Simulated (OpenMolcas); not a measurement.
**UM06-2X/cc-pVDZ (Cholesky decomposition) run of C2HN2 (SMILES [N]=CC#N)**

What is the vertical ionisation energy of C2HN2 at UM06-2X/cc-pVDZ (Cholesky decomposition)? 

The calculation is run with OpenMolcas 26.06.

6 further runs of the same task are left out: 2 that didn't finish, 4 set aside as unsound or not needed.

**1. The system as given**

C2HN2 has 5 atoms, charge 0, and is taken as a doublet. SMILES: `[N]=CC#N`. The coordinates come from a GFN2-xTB relaxation.

Bond lengths: N1–C2 1.223 Å, C2–C3 1.435 Å, C3–N4 1.142 Å, C2–H5 1.102 Å. Angles: N1–C2–C3 125.3°, C2–C3–N4 178.6°, N1–C2–H5 123.7°, C3–C2–H5 111.0°.

**2. Energy and one-electron properties at UM06-2X/cc-pVDZ (Cholesky decomposition)**

Contents of test.inp:

```
&GATEWAY
 COORD
 5
 angstrom
 N       -1.541110       0.524600       0.089510
 C       -0.334400       0.466280      -0.098170
 C        0.488560      -0.683910       0.145320
 N        1.120970      -1.613370       0.345910
 H        0.265970       1.306420      -0.482580
 BASIS = cc-pVDZ
 GROUP = NoSym

&SEWARD
 MEDIUM

&SCF
 UHF
 SPIN = 2
 KSDFT = M062X
 PRORBITALS = 1 1
```

Command:

```
$ export MOLCAS_MEM=1860
$ pymolcas test.inp > test.log
```

Output:

```text
--- Start Module: gateway ---
[...]
--- Stop Module: gateway /rc=_RC_ALL_IS_WELL_ ---
--- Start Module: seward ---
[...]
      Basis functions           61
--- Stop Module: seward /rc=_RC_ALL_IS_WELL_ ---
--- Start Module: scf ---
[...]
       Convergence after  16 Iterations
[...]
::    Total KS-DFT energy                            -186.1532094085
[...]
      Total spin, S                                     0.5075970844
[...]
      Total electronic charge=   27.000000
      Total            charge=   -0.000000
[...]
      Dipole Moment (debye):
      Origin of the operator (angstrom)=   -0.0710   -0.3120    0.1165
                   X=  3.5447E-01               Y=  2.2768E+00               Z= -8.2041E-01           Total=  2.4460E+00
      Quadrupole Moment (debye*angstrom):
[...]
--- Stop Module: scf /rc=_RC_ALL_IS_WELL_ ---
[...]
```

It took 11 s on 1 thread of Arm Neoverse V1, shared host; peak memory 0.23 GiB.

Atomic charges (e):

| atom | Mulliken |
| --- | --- |
| N1 | -0.050 |
| C2 | +0.069 |
| C3 | -0.064 |
| N4 | -0.062 |
| H5 | +0.107 |

**3. The singlet cation, same level**

Contents of test.inp:

```
>>> EXPORT MOLCAS_PRINT=2

&GATEWAY
  COORD
  5
  angstrom
  N       -1.541110       0.524600       0.089510
  C       -0.334400       0.466280      -0.098170
  C        0.488560      -0.683910       0.145320
  N        1.120970      -1.613370       0.345910
  H        0.265970       1.306420      -0.482580
  BASIS
  cc-pVDZ
  GROUP
  NoSym

&SEWARD
  MEDIUM

&SCF
  CHARGE
  1
  KSDFT
  M062X
  PRORBITALS
  1 1

&LOCALISATION
  BOYS
```

Command:

```
$ export MOLCAS_MEM=1860
$ pymolcas test.inp > test.log
```

Output:

```text
--- Start Module: gateway ---
[...]
--- Stop Module: gateway /rc=_RC_ALL_IS_WELL_ ---
[...]
      Basis functions           61
[...]
--- Start Module: scf ---
[...]
       Convergence after  19 Iterations
[...]
::    Total KS-DFT energy                            -185.7256454428
[...]
      Total spin, S                                     0.0000000000
[...]
      Total electronic charge=   26.000000
      Total            charge=    1.000000
[...]
      Dipole Moment (debye):
      Origin of the operator (angstrom)=   -0.0710   -0.3120    0.1165
                   X= -1.3805E+00               Y=  4.4850E+00               Z= -1.2608E+00           Total=  4.8591E+00
      Center of Charge (angstrom)
[...]
--- Stop Module: scf /rc=_RC_ALL_IS_WELL_ ---
[...]
--- Start Module: localisation ---
[...]
--- Stop Module: localisation /rc=_RC_ALL_IS_WELL_ ---
[...]
```

Wall time 8.7 s (1 thread of Arm Neoverse V1, shared host); peak memory 0.23 GiB.

Atomic charges (e):

| atom | Mulliken |
| --- | --- |
| N1 | +0.318 |
| C2 | +0.245 |
| C3 | +0.026 |
| N4 | +0.111 |
| H5 | +0.300 |

**4. Summary of results**

Level: UM06-2X/cc-pVDZ (Cholesky decomposition).

```
                                          quantity          value
                       doublet C2HN2: total energy  -186.15321 Eh
                      doublet C2HN2: dipole moment         2.45 D
 doublet C2HN2: HOMO energy (highest over α and β)      -10.28 eV
  doublet C2HN2: LUMO energy (lowest over α and β)       -2.26 eV
                               doublet C2HN2: ⟨S²⟩          0.765
                      singlet cation: total energy  -185.72565 Eh
                       singlet cation: HOMO energy      -18.56 eV
                       singlet cation: LUMO energy      -12.95 eV
                     singlet cation: HOMO–LUMO gap        5.62 eV
vertical ionisation energy (to the singlet cation)      11.635 eV
```

What this shows: Removing an electron at fixed nuclei costs 11.63 eV (1123 kJ/mol). Only the singlet of the ionised species was computed; a triplet could lie lower. Mulliken charges (singlet cation) run from +0.03 on C3 to +0.32 on N1; they depend strongly on the basis.
